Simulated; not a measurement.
in.yaml

```yaml
crystal:
  periodic: [false, false, false]
  atoms:
    - {symbol: Cl, position_ang: [0.000000, -0.224282, 1.993212]}
    - {symbol: C, position_ang: [0.000000, 0.873891, 0.661996]}
    - {symbol: Ga, position_ang: [0.000000, -0.064009, -1.142342]}
    - {symbol: H, position_ang: [0.000000, 1.903187, 1.023017]}
basis:
  gaussian: {orbitals: def2-SVP, fitting: {mean_field: def2-universal-jkfit}}
total_charge: 1
correlation: {active_space: {window: {electrons: 2, orbitals: 2}, states: [{multiplicity: 1, irrep: E1u, weights: [1]}]}}
scf: {lower_state_search: off}
```

```sh
$ dft run in.yaml --threads 1 --pin off --events-out ev --progress --plain --max-ram 2393MiB
```

Q: What does the program do with this input?

A: Stopped by an error. The input was made wrong on purpose (irrep not in the group), so the run isn't a sound calculation of what was asked.
```
these checks for a lower state are left out or cut short: stability, starts, cluster_reference, orbital_swaps, neighbouring_geometries, increment
the irreps are read with x along [0.000, 1.000, 0.000], y along [0.000, 0.000, 1.000] and z along [1.000, 0.000, 0.000] of the geometry given
487 factors; integrals over basis functions are off by at most 2.4e-1 eV
mean field evaluation 1: about -65852.5631 eV, gradient 3.9e1 eV
mean field evaluation 2: about -65850.7639 eV, gradient 5.5e1 eV
mean field evaluation 4: about -65862.6589 eV, gradient 8.0e0 eV
mean field evaluation 8: about -65863.0377 eV, gradient 2.7e-3 eV
mean field -65863.03766638 eV, -2420.4219906692 hartree, gradient 1.9e-6 eV, S^2 0.000000; 0 other end points of the search recorded, 0 dependent functions left out
reference -65863.03766638 eV, -2420.4219906692 hartree; 27, 27 occupied and 42, 42 virtual orbitals, 487 factors
Error: the irrep E1u is not accepted for these orbitals, which take A', A'', or 1 to 2
```

The run behind this (4 atoms in its input) lasted 0.3 s of wall time on one thread of Arm Neoverse V2. The host was shared with other jobs. The program was a development build.
